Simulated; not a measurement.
The input, for the program:

```yaml
crystal:
  periodic: [false, false, false]
  atoms:
    - {symbol: Al, position_ang: [0.000000, -0.281835, 2.028359]}
    - {symbol: Ga, position_ang: [0.000000, 0.366101, -0.374949]}
    - {symbol: F, position_ang: [0.000000, -1.038096, -1.449566]}
    - {symbol: H, position_ang: [0.000000, 1.786664, -1.038005]}
basis:
  gaussian: {orbitals: cc-pVDZ, fitting: {mean_field: def2-universal-jkfit}}
magnetization: {spin_polarized: true, initial_magnetization: 2}
hamiltonian: {xc: hf}
output: {forces: true, orbitals: {seedname: orbitals}}
```

```sh
$ dft run in.yaml --threads 1 --pin off --events-out ev --progress --plain --max-ram 2393MiB
```

Log:

```
489 factors; integrals over basis functions are off by at most 3.7e-1 eV
mean field evaluation 1: about -61634.9361 eV, gradient 2.1e1 eV
mean field evaluation 2: about -61636.7640 eV, gradient 1.6e1 eV
mean field evaluation 4: about -61637.7387 eV, gradient 1.1e0 eV
mean field evaluation 8: about -61637.8494 eV, gradient 3.3e-2 eV
mean field evaluation 16: about -61637.6659 eV, gradient 8.4e-1 eV
mean field evaluation 32: about -61637.4843 eV, gradient 1.6e-1 eV
mean field evaluation 64: about -61637.8495 eV, gradient 1.9e-5 eV
mean field -61637.84946432 eV, -2265.1491881789 hartree, gradient 1.6e-5 eV, S^2 2.015072; 4 other end points of the search recorded, 0 dependent functions left out
the calculation of the forces begins
reference -61637.84946432 eV, -2265.1491881789 hartree; 28, 26 occupied and 36, 38 virtual orbitals, 489 factors
Total energy: -61637.84946432 eV, -2265.1491881789 hartree
Atom 0 at     0.000000    -0.281835     2.028359 Å, force    -0.000000    -0.042471     0.203564 eV/Å
Atom 1 at     0.000000     0.366101    -0.374949 Å, force     0.000000     0.022160    -0.046375 eV/Å
Atom 2 at     0.000000    -1.038096    -1.449566 Å, force     0.000000     0.038873    -0.079178 eV/Å
Atom 3 at     0.000000     1.786664    -1.038005 Å, force     0.000000    -0.018563    -0.078012 eV/Å
Dipole moment:     0.000000     0.314004     0.576304 e Å
```

Forces (eV/Å):
```
Al   0.000 -0.042  0.204
Ga   0.000  0.022 -0.046
F    0.000  0.039 -0.079
H    0.000 -0.019 -0.078
```

Ran on 1 thread of Intel Xeon, shared host: 9.5 s wall, 0.21 GiB peak host memory.
